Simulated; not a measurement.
Input file:

```yaml
crystal:
  periodic: [false, false, false]
  atoms:
    - {symbol: F, position_ang: [0.074787, 0.705286, 1.349008]}
    - {symbol: Ge, position_ang: [-0.053255, -0.340606, -0.034030]}
    - {symbol: O, position_ang: [0.074295, 0.785257, -1.441386]}
    - {symbol: H, position_ang: [1.249001, -1.211739, -0.094970]}
basis:
  gaussian: {orbitals: cc-pVDZ}
magnetization: {spin_polarized: true, initial_magnetization: 4}
correlation: {method: ccsdt_q, electrons: outside_noble_gas}
```

```sh
$ dft run in.yaml --threads 2 --pin off --events-out ev --progress --plain --max-ram 24576MiB --backend cuda --devices 0, --max-vram 18GiB
```

Log:

```
1126 factors; integrals over basis functions are off by at most 1.3e-7 eV
mean field evaluation 1: about -61219.9042 eV, gradient 2.4e1 eV
mean field evaluation 2: about -61219.9723 eV, gradient 2.4e1 eV
mean field evaluation 4: about -61223.0253 eV, gradient 3.9e0 eV
mean field evaluation 8: about -61223.5447 eV, gradient 9.2e-1 eV
mean field evaluation 16: about -61224.1037 eV, gradient 6.4e-2 eV
mean field evaluation 32: about -61223.6501 eV, gradient 8.6e-1 eV
mean field evaluation 64: about -61224.0949 eV, gradient 5.1e-1 eV
mean field evaluation 96: about -61223.8877 eV, gradient 3.3e0 eV
mean field evaluation 128: about -61213.2179 eV, gradient 2.6e1 eV
mean field evaluation 160: about -61221.6400 eV, gradient 2.5e0 eV
...
mean field -61224.10380460 eV, -2249.9443156311 hartree, gradient 1.9e-6 eV, S^2 6.012291; 16 other end points of the search recorded, 0 dependent functions left out
determinant -61224.10380460 eV, -2249.9443156311 hartree, with singles and doubles -61234.84651380 eV, -2250.3391029123 hartree
determinant -61223.46552738 eV, -2249.9208593757 hartree, with singles and doubles -61234.23466132 eV, -2250.3166177485 hartree
determinant -61222.11685136 eV, -2249.8712964463 hartree, with singles and doubles -61233.20936066 eV, -2250.2789386443 hartree
determinant -61222.02168129 eV, -2249.8677990107 hartree, with singles and doubles -61233.00742700 eV, -2250.2715177189 hartree
determinant -61221.94122452 eV, -2249.8648422791 hartree, with singles and doubles -61232.56262154 eV, -2250.2551714199 hartree
determinant -61221.91740330 eV, -2249.8639668653 hartree, with singles and doubles -61233.59262306 eV, -2250.2930232778 hartree
determinant -61221.80066383 eV, -2249.8596767689 hartree, with singles and doubles -61232.30463352 eV, -2250.2456905350 hartree
16 core orbitals not correlated: weight in the atoms' cores, before any rotation towards them, 0.877 or more for the frozen orbitals, at most 0.123 for the correlated occupied ones
reference -61224.10380460 eV, -2249.9443156311 hartree; 11, 7 occupied and 33, 37 virtual orbitals, 1126 factors
second order -9.91956027 eV of doubles, -0.00000000 eV of singles
...
cycle  46  -11.02229689 eV  change   -1.3e-6 eV  update   8.5e-6
cycle  47  -11.02229769 eV  change   -8.0e-7 eV  update   7.0e-6
cycle  48  -11.02229934 eV  change   -1.7e-6 eV  update   5.8e-6
cycle  49  -11.02230207 eV  change   -2.7e-6 eV  update   4.7e-6
cycle  50  -11.02230359 eV  change   -1.5e-6 eV  update   3.9e-6
cycle  51  -11.02230413 eV  change   -5.4e-7 eV  update   3.2e-6
cycle  52  -11.02230547 eV  change   -1.3e-6 eV  update   2.8e-6
cycle  53  -11.02230604 eV  change   -5.7e-7 eV  update   2.3e-6
cycle  54  -11.02230684 eV  change   -7.9e-7 eV  update   2.1e-6
cycle  55  -11.02230760 eV  change   -7.6e-7 eV  update   1.8e-6
perturbative correction -0.02657682 eV, -0.0009766803 hartree
Total energy: -61235.15268903 eV, -2250.3503546444 hartree
```

Ran on 2 threads of AMD EPYC 7R13 with a shared H100 80 GB, shared host: 9 s wall, 0.91 GiB peak host memory.
